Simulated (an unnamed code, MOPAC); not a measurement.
Process, species as SMILES: S (H2S) -> [SH-] + H+

Wanted: gas-phase deprotonation energy (enthalpy at 298 K), in kcal/mol. Set-up: six Cartesian d functions in 6-31G* and its kin unless marked 5d; frozen cores in correlated levels; non-relativistic; no dispersion term unless named; no spin-orbit coupling. CBS(X,Y): correlation extrapolated as X^-3; Hartree-Fock from the larger set. Ab initio and DFT rows: single points at B3LYP-D3(BJ) geometries (unnamed code), with unscaled harmonic terms from B3LYP/6-31G* at its own minima. Semi-empirical rows: MOPAC heats of formation at their own minima for 298 K, the proton's as measured. Anions need diffuse functions, which STO-3G, LANL2DZ, def2-SVP, cc-pVDZ and Pople sets without + lack.

```
species  coefficient  E at B3LYP/6-31G* (unnamed code), Eh  E at PBE0/def2-TZVPD (unnamed code), Eh  H(298 K) - E, kcal/mol  heat of formation at PM6 (MOPAC), kcal/mol
-------  -----------  ------------------------------  ---------------------------------  ----------------------  ------------------------------------------
S (H2S)           -1                      -399.38539                         -399.26257                   11.88                                       -1.69
[SH-]             +1                      -398.80617                         -398.69543                    5.74                                      -27.87
H+                +1                         0.00000                            0.00000                    1.48                                      365.69
```

Coupled cluster (unnamed code) is a level with limits of its own, used here on species with T1 under 0.025 (0.045 for open shells) and stable references: CCSD(T)/CBS(aug-cc-pV(T+d)Z,aug-cc-pV(Q+d)Z). Value to compare with, CCSD(T)/CBS(aug-cc-pV(T+d)Z,aug-cc-pV(Q+d)Z) (unnamed code): 350.8 kcal/mol. 1 Eh = 627.5095 kcal/mol.

Work the quantity out at each level, and compare with CCSD(T)/CBS(aug-cc-pV(T+d)Z,aug-cc-pV(Q+d)Z) (unnamed code).


- B3LYP/6-31G*: the sum of coefficient times E is 0.57922 Eh, or 363.47 kcal/mol; the thermal terms add -4.66. Result: 358.8 kcal/mol. Its difference against CCSD(T)/CBS(aug-cc-pV(T+d)Z,aug-cc-pV(Q+d)Z) (unnamed code) is 8.0 kcal/mol.
- PBE0/def2-TZVPD: the sum of coefficient times E is 0.56714 Eh, or 355.89 kcal/mol; the thermal terms add -4.66. Result: 351.2 kcal/mol. Its difference against CCSD(T)/CBS(aug-cc-pV(T+d)Z,aug-cc-pV(Q+d)Z) (unnamed code) is 0.4 kcal/mol.
- PM6: the sum of coefficient times heat of formation is 339.51 kcal/mol; it needs no thermal term. Its difference against CCSD(T)/CBS(aug-cc-pV(T+d)Z,aug-cc-pV(Q+d)Z) (unnamed code) is -11.3 kcal/mol.
